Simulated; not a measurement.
Input file:

```yaml
crystal:
  periodic: [false, false, false]
  atoms:
    - {symbol: Al, position_ang: [0.000000, -0.254962, 1.504047]}
    - {symbol: N, position_ang: [0.000000, 0.261928, -3.141815]}
    - {symbol: H, position_ang: [0.000000, 3.185245, 3.397988]}
basis:
  gaussian: {orbitals: def2-SVP, fitting: {mean_field: def2-universal-jkfit}}
magnetization: {spin_polarized: false, initial_magnetization: 3}
correlation: {active_space: {window: {electrons: 5, orbitals: 5}}}
accuracy: high
scf: {lower_state_search: full}
output: {forces: true}
```

```sh
$ dft run in.yaml --threads 1 --pin off --events-out ev --progress --plain --max-ram 2393MiB
```

Roughly how long does this take on 1 thread of Arm Neoverse V1, shared host, and how much host memory?

2.7 s wall and 0.14 GiB.

```
223 factors; integrals over basis functions are off by at most 6.5e-1 eV
mean field evaluation 1: about -8064.7312 eV, gradient 1.8e1 eV
mean field evaluation 2: about -7981.7377 eV, gradient 6.3e1 eV
mean field evaluation 4: about -8064.5856 eV, gradient 2.1e1 eV
mean field evaluation 8: about -8065.0049 eV, gradient 1.8e1 eV
mean field evaluation 16: about -8068.5904 eV, gradient 6.5e0 eV
mean field evaluation 32: about -8067.6247 eV, gradient 1.3e-8 eV
mean field evaluation 64: about -8067.6247 eV, gradient 3.2e-3 eV
mean field evaluation 96: about -8063.7011 eV, gradient 1.9e1 eV
mean field evaluation 128: about -8065.0530 eV, gradient 2.3e1 eV
mean field evaluation 160: about -8064.0656 eV, gradient 2.2e1 eV
mean field evaluation 192: about -8067.5197 eV, gradient 6.3e-2 eV
mean field -8069.62988596 eV, -296.5534285175 hartree, gradient 8.7e-9 eV, S^2 3.750000; 13 other end points of the search recorded, 0 dependent functions left out
reference -8069.62988596 eV, -296.5534285175 hartree; 12, 9 occupied and 25, 28 virtual orbitals, 223 factors
state -8071.56392754 eV, -296.6245032346 hartree
the calculation of the forces begins
Total energy: -8071.56392754 eV, -296.6245032346 hartree
Atom 0 at     0.000000    -0.254962     1.504047 Å, force    -0.000000     0.263067     0.147640 eV/Å
Atom 1 at     0.000000     0.261928    -3.141815 Å, force     0.000000     0.001214    -0.000596 eV/Å
Atom 2 at     0.000000     3.185245     3.397988 Å, force     0.000000    -0.264280    -0.147044 eV/Å
Dipole moment:    -0.000000    -0.189030    -0.110290 e Å
```

Forces (eV/Å):
```
Al   0.000  0.263  0.148
N    0.000  0.001 -0.001
H    0.000 -0.264 -0.147
```
